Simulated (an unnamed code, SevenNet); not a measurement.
For 1T (CdI2-type) ZrTe₂, the machine-learned potential SevenNet-l3i5 (trained on PBE and PBE+U data) gives:

```
Property              Value
------------------  -------
lattice constant a  3.987 Å
c axis length       6.900 Å
```

Q: What does PBE0 (unnamed code, PAW) give for the same quantities?

A: 
- lattice constant a: 4.009 Å (rises by 0.6 %)
- lattice parameter c: 7.026 Å (increases by 1.8 %)

Changes are worked out from the printed values.

Unless a cell is named, each level is at its own relaxed cell (SevenNet-l3i5 31.66, PBE0 32.60 Å³/atom).

Caveats: the cell comes from a level without a dispersion term, which matters for the spacing of layers, chains or molecules (PBE0, and SevenNet-l3i5 through its PBE and PBE+U training data); the relaxation could not lower the start's symmetry, so the cell can be a saddle point above a distorted one (SevenNet-l3i5, PBE0). The unnamed code's density-functional and Hartree–Fock values are scalar-relativistic unless marked +SOC, with PAW data made under PBE.
